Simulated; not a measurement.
**How the Voigt–Reuss–Hill shear modulus of rock-salt MgSe moves with the method**

No measured value is used here.

| level (code) | value (GPa) | cell (Å³/atom) |
|---|---|---|
| LDA | 47.3 | 19.59 |
| PBE | 41.4 | 20.89 |
| r²SCAN | 46.5 | 20.48 |
| HSE06 | (withheld) | 20.40 |

**Question.** Complete the blanks.

**Answer.** 
- HSE06, value (GPa): 45.4

Each level is taken at its own relaxed cell. Cutoffs and k meshes differ between the levels. The program's density-functional and Hartree–Fock values are scalar-relativistic unless marked +SOC, with PAW data made under PBE.
